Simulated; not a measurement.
We consider chalcopyrite CdSnAs₂, described by PBEsol-D3(BJ) (plane waves, PAW).

Run with plane-wave cutoff 520 eV, 8×8×8 k mesh, Fermi–Dirac smearing 0.01 eV, scalar-relativistic PAW data made under PBE.

Energies at three volumes about the minimum:

```csv
V (Å³/atom),E − E_lowest (meV/atom)
26.507,2.08
27.048,0.00
27.589,1.98
```

Fit a parabola by hand: where is the minimum, and what is the bulk modulus?

Slopes: (0.00 − 2.08)/(27.048 − 26.507) = -3.845 and (1.98 − 0.00)/(27.589 − 27.048) = 3.660 meV/Å³. Curvature E″ = 2 × (3.660 − (-3.845))/(27.589 − 26.507) = 13.872 meV/Å⁶. From the middle of the first interval, the slope vanishes at V0 = 26.7775 − (-3.845)/13.872 = 27.055 Å³/atom. B = V0 E″ = 27.055 × 13.872 meV/Å³ × 0.1602 GPa per meV/Å³ = 60.1 GPa. The full Birch–Murnaghan fit to all volumes gives V0 = 27.045 Å³/atom and B0 = 60.0 GPa.

Shape and atoms are relaxed at each volume.

Note: the relaxation could not lower the start's symmetry, so the cell can be a saddle point above a distorted one; the bulk modulus comes from volumes at which shape and atoms were relaxed.
